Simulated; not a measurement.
Input file:

```yaml
crystal:
  periodic: [false, false, false]
  atoms:
    - {symbol: Si, position_ang: [0.000000, 0.000000, 0.000000]}
    - {symbol: Si, position_ang: [0.000000, 0.000000, 5.036000]}
basis:
  gaussian: {orbitals: "6-31G*"}
correlation: {active_space: {window: {electrons: 8, orbitals: 6}, fixed_orbitals: true, states: [{multiplicity: 1, weights: [1, 0.5, 1]}, {multiplicity: 3, weights: [1]}], root: 1}}
scf: {lower_state_search: full}
output: {forces: true}
```

```sh
$ dft run in.yaml --threads 1 --pin off --events-out ev --progress --plain --max-ram 2393MiB
```

The program prints:

```
540 factors; integrals over basis functions are off by at most 9.4e-8 eV
mean field evaluation 1: about -15712.6559 eV, gradient 2.6e0 eV
mean field evaluation 2: about -15712.6551 eV, gradient 2.6e0 eV
mean field evaluation 4: about -15712.7185 eV, gradient 2.5e-1 eV
mean field evaluation 8: about -15712.7192 eV, gradient 7.1e-3 eV
mean field evaluation 16: about -15712.7192 eV, gradient 1.2e-6 eV
mean field evaluation 32: about -15715.7404 eV, gradient 1.3e-8 eV
mean field evaluation 64: about -15715.6189 eV, gradient 1.3e-1 eV
mean field evaluation 96: about -15715.5210 eV, gradient 1.2e-5 eV
mean field evaluation 128: about -15715.6432 eV, gradient 1.4e-1 eV
mean field evaluation 160: about -15715.7234 eV, gradient 1.9e-6 eV
mean field evaluation 192: about -15715.7379 eV, gradient 2.1e-1 eV
mean field evaluation 224: about -15715.7378 eV, gradient 3.4e-1 eV
mean field evaluation 256: about -15715.6169 eV, gradient 3.8e-6 eV
mean field evaluation 288: about -15712.7192 eV, gradient 7.1e-4 eV
mean field -15715.74036468 eV, -577.5428058906 hartree, gradient 9.1e-9 eV, S^2 0.000000; 25 other end points of the search recorded, 0 dependent functions left out
reference -15715.74036468 eV, -577.5428058906 hartree; 14, 14 occupied and 24, 24 virtual orbitals, 540 factors
state -15716.23770272 eV, -577.5610827265 hartree
state -15716.15649192 eV, -577.5580982845 hartree
state -15716.06165047 eV, -577.5546129256 hartree
state -15717.13745334 eV, -577.5941479520 hartree
the calculation of the forces begins
Total energy: -15716.15649192 eV, -577.5580982845 hartree
Atom 0 at     0.000000     0.000000     0.000000 Å, force    -0.000000    -0.000000     0.016930 eV/Å
Atom 1 at     0.000000     0.000000     5.036000 Å, force     0.000000     0.000000    -0.016930 eV/Å
Dipole moment:     0.000000     0.000000     0.218153 e Å
```

Natural occupations, averaged over the states: 2.0000 2.0000 1.9801 1.2120 0.4890 0.3190.

Forces (eV/Å):
```
Si   0.000  0.000  0.017
Si   0.000  0.000 -0.017
```

Ran on 1 thread of Arm Neoverse V1, shared host: 1.4 s wall, 0.2 GiB peak host memory.
